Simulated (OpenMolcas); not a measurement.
# SiH (SMILES [SiH]): levels of theory compared

Wanted: a comparison of 4 runs (ROHF/cc-pVDZ, UB3LYP/cc-pVDZ, UPBE0/cc-pVDZ, ROMP2/cc-pVDZ) of SiH. 

The results are computed with OpenMolcas 26.06.

## (1) The system as given

SiH has 2 atoms, charge 0, and is taken as a doublet. SMILES: `[SiH]`. The Si1–H2 distance was set to 2.654 Å, away from the relaxed value.

## (2) A single-point energy at ROHF/cc-pVDZ (run 1)

File step1.inp:

```
&GATEWAY
 BasLib
 $CurrDir
 Coord
 2
 angstrom
 Si       0.000000       0.000000      -1.137440
 H        0.000000       0.000000       1.516560
 Basis
 cc-pVDZ
 Group
 NoSym

&SEWARD

&SCF
 UHF
 Spin
 2
 PrOrbitals
 1 1

&RASSCF
 FileOrb
 $Project.UnaOrb
 Spin
 2
 Nactel
 1 0 0
 Inactive
 7
 Ras2
 1
 OutOrbitals
 Canonical
 OrbListing
 Nothing
```

The basis set cc-pVDZ is read from a file made from the Basis Set Exchange's data (not shown).

Command:

```
export MOLCAS_MEM=1860
pymolcas step1.inp > step1.log
```

Log:

```text
--- Start Module: gateway ---
[...]
--- Stop Module: gateway /rc=_RC_ALL_IS_WELL_ ---
[...]
      Basis functions           23
[...]
--- Start Module: scf ---
[...]
       Convergence after  21 Iterations
[...]
::    Total SCF energy                               -289.3563724180
[...]
      Total spin, S                                     0.8396789567
[...]
--- Stop Module: scf /rc=_RC_ALL_IS_WELL_ ---
--- Start Module: rasscf ---
[...]
      Number of active orbitals                  1
[...]
      Spin quantum number                      0.5
[...]
      Active orbitals                            1
[...]
      Number of CSFs                             1
[...]
      Number of root(s) required                 1
[...]
      Convergence after 11 iterations
[...]
      printout of CI-coefficients larger than  0.05 for root  1
      energy=    -289.317929
      conf/sym  1     Coeff  Weight
             1  u   1.00000 1.00000
      Natural orbitals and occupation numbers for root  1
      sym 1:   1.000000
      ************************************************************************************************************************
      *                                                    Final results                                                     *
[...]
::    RASSCF root number  1 Total energy:   -289.31792883
[...]
      Total electronic charge=   15.000000
      Total            charge=   -0.000000
[...]
      Dipole Moment (debye):
      Origin of the operator (angstrom)=    0.0000    0.0000   -1.0452
                   X=  3.4401E-13               Y= -1.1279E-12               Z= -3.4211E+00           Total=  3.4211E+00
      Quadrupole Moment (debye*angstrom):
[...]
--- Stop Module: rasscf /rc=_RC_ALL_IS_WELL_ ---
[...]
```

Run time: 2.2 s. Hardware: 1 thread of Arm Neoverse V2, shared host; peak memory 0.37 GiB.

## (3) The energy at UB3LYP/cc-pVDZ (run 2)

File run.inp:

```
* HSi Kohn-Sham DFT
>>> EXPORT MOLCAS_PRINT=2

&GATEWAY
  BasLib
  $CurrDir
  Coord
  2
  angstrom
  Si       0.000000       0.000000      -1.137440
  H        0.000000       0.000000       1.516560
  Basis
  cc-pVDZ
  Group
  NoSym

&SEWARD
  GridInput
  Grid=UltraFine
  End of Grid

&SCF
  UHF
  Spin
  2
  KSDFT
  B3LYP
  Thresholds
  1e-10 1e-07 1e-07 1e-05
  PrOrbitals
  1 1
```

The basis set cc-pVDZ is read from a file made from the Basis Set Exchange's data (not shown).

Command:

```
export MOLCAS_MEM=1860
pymolcas run.inp > run.log
```

Log:

```text
--- Start Module: gateway ---
[...]
--- Stop Module: gateway /rc=_RC_ALL_IS_WELL_ ---
--- Start Module: seward ---
[...]
      Basis functions           23
--- Stop Module: seward /rc=_RC_ALL_IS_WELL_ ---
--- Start Module: scf ---
[...]
       Convergence after  30 Iterations
[...]
::    Total KS-DFT energy                            -289.9201746938
[...]
      Total spin, S                                     0.6396689564
[...]
      Total electronic charge=   15.000000
      Total            charge=   -0.000000
[...]
      Dipole Moment (debye):
      Origin of the operator (angstrom)=    0.0000    0.0000   -1.0452
                   X= -2.9601E-14               Y= -4.6661E-14               Z= -2.0760E+00           Total=  2.0760E+00
      Quadrupole Moment (debye*angstrom):
[...]
--- Stop Module: scf /rc=_RC_ALL_IS_WELL_ ---
[...]
```

Run time: 7.5 s. Hardware: 1 thread of Arm Neoverse V2, shared host; peak memory 0.37 GiB.

## (4) A single-point energy at UPBE0/cc-pVDZ (run 3)

File run.input:

```
>>> EXPORT MOLCAS_PRINT=2

&GATEWAY
 BASLIB = $CurrDir
 COORD
 2
 angstrom
 Si       0.000000       0.000000      -1.137440
 H        0.000000       0.000000       1.516560
 BASIS = cc-pVDZ
 GROUP = NoSym

&SEWARD
 GRIDINPUT
 Grid=UltraFine
 End of Grid

&SCF
 UHF
 SPIN = 2
 KSDFT = PBE0
 THRESHOLDS = 1e-10 1e-07 1e-07 1e-05
 PRORBITALS = 1 1
```

The basis set cc-pVDZ is read from a file made from the Basis Set Exchange's data (not shown).

Command:

```
export MOLCAS_MEM=1860
pymolcas run.input > run.log
```

Log:

```text
--- Start Module: gateway ---
[...]
--- Stop Module: gateway /rc=_RC_ALL_IS_WELL_ ---
--- Start Module: seward ---
[...]
      Basis functions           23
--- Stop Module: seward /rc=_RC_ALL_IS_WELL_ ---
--- Start Module: scf ---
[...]
       Convergence after  20 Iterations
[...]
::    Total KS-DFT energy                            -289.7708579302
[...]
      Total spin, S                                     0.6926569127
[...]
      Total electronic charge=   15.000000
      Total            charge=   -0.000000
[...]
      Dipole Moment (debye):
      Origin of the operator (angstrom)=    0.0000    0.0000   -1.0452
                   X=  9.2004E-16               Y=  2.9150E-15               Z= -1.6893E+00           Total=  1.6893E+00
      Quadrupole Moment (debye*angstrom):
[...]
--- Stop Module: scf /rc=_RC_ALL_IS_WELL_ ---
[...]
```

Wall time 5.4 s (1 thread of Arm Neoverse V2, shared host); peak memory 0.37 GiB.

## (5) A single-point energy at ROMP2/cc-pVDZ (run 4)

File run.input:

```
&gateway
baslib=$CurrDir
coord
2
angstrom
Si       0.000000       0.000000      -1.137440
H        0.000000       0.000000       1.516560
basis=cc-pVDZ
group=NoSym
&seward
&scf
uhf
spin=2
thresholds=1e-10 1e-07 1e-07 1e-05
prorbitals=1 1
&rasscf
fileorb=$Project.UnaOrb
spin=2
nactel=1 0 0
inactive=7
ras2=1
outorbitals=Canonical
orblisting=Nothing
&caspt2
ipea=0.0
frozen=5
```

The basis set cc-pVDZ is read from a file made from the Basis Set Exchange's data (not shown).

Command:

```
export MOLCAS_MEM=1860
pymolcas run.input > run.log
```

Log:

```text
--- Start Module: gateway ---
[...]
--- Stop Module: gateway /rc=_RC_ALL_IS_WELL_ ---
[...]
      Basis functions           23
[...]
       Convergence after  24 Iterations
[...]
::    Total SCF energy                               -289.3563724180
[...]
      Total spin, S                                     0.8396788845
[...]
--- Start Module: rasscf ---
[...]
      Number of active orbitals                  1
[...]
      Spin quantum number                      0.5
[...]
      Active orbitals                            1
[...]
      Number of CSFs                             1
[...]
      Number of root(s) required                 1
[...]
      Convergence after 11 iterations
[...]
      printout of CI-coefficients larger than  0.05 for root  1
      energy=    -289.317929
      conf/sym  1     Coeff  Weight
             1  u   1.00000 1.00000
      Natural orbitals and occupation numbers for root  1
      sym 1:   1.000000
      ************************************************************************************************************************
      *                                                    Final results                                                     *
[...]
::    RASSCF root number  1 Total energy:   -289.31792883
[...]
      Total electronic charge=   15.000000
      Total            charge=   -0.000000
[...]
      Dipole Moment (debye):
      Origin of the operator (angstrom)=    0.0000    0.0000   -1.0452
                   X= -7.2653E-13               Y= -5.6378E-13               Z= -3.4211E+00           Total=  3.4211E+00
      Quadrupole Moment (debye*angstrom):
[...]
--- Stop Module: rasscf /rc=_RC_ALL_IS_WELL_ ---
--- Start Module: caspt2 ---
[...]
      E2 (Variational):          -0.0792586333
      Total energy:            -289.3971874590
[...]
      Reference weight:           0.93681
[...]
::    CASPT2 Root  1     Total energy:   -289.39718746
[...]
```

Wall time 2.3 s (1 thread of Arm Neoverse V2, shared host); peak memory 0.37 GiB.

## (6) The series

| run | level | integration grid | SCF convergence threshold | frozen core orbitals | energy (Eh) | dipole moment (D) | wall time |
| --- | --- | --- | --- | --- | --- | --- | --- |
| 1 | ROHF/cc-pVDZ | – | – | – | -289.317929 | 3.42 | 2.2 s |
| 2 | UB3LYP/cc-pVDZ | UltraFine | 1e-10 | – | -289.920175 | 2.08 | 7.5 s |
| 3 | UPBE0/cc-pVDZ | UltraFine | 1e-10 | – | -289.770858 | 1.69 | 5.4 s |
| 4 | ROMP2/cc-pVDZ | – | 1e-10 | 5 | -289.397187 | – | 2.3 s |

## (7) Summary of results

| quantity | value |
| --- | --- |
| run 4: total energy | -289.39719 Eh |

In words: Among the runs that give it from their own density at one geometry, the dipole moment runs from 1.69 D (UPBE0/cc-pVDZ) to 3.42 D (ROHF/cc-pVDZ). Totals of different functionals can't be ranked against each other. Spin contamination of the reference: run 3 ⟨S²⟩ = 1.17, run 2 ⟨S²⟩ = 1.05. All runs together took 18 s, the longest 7.5 s.
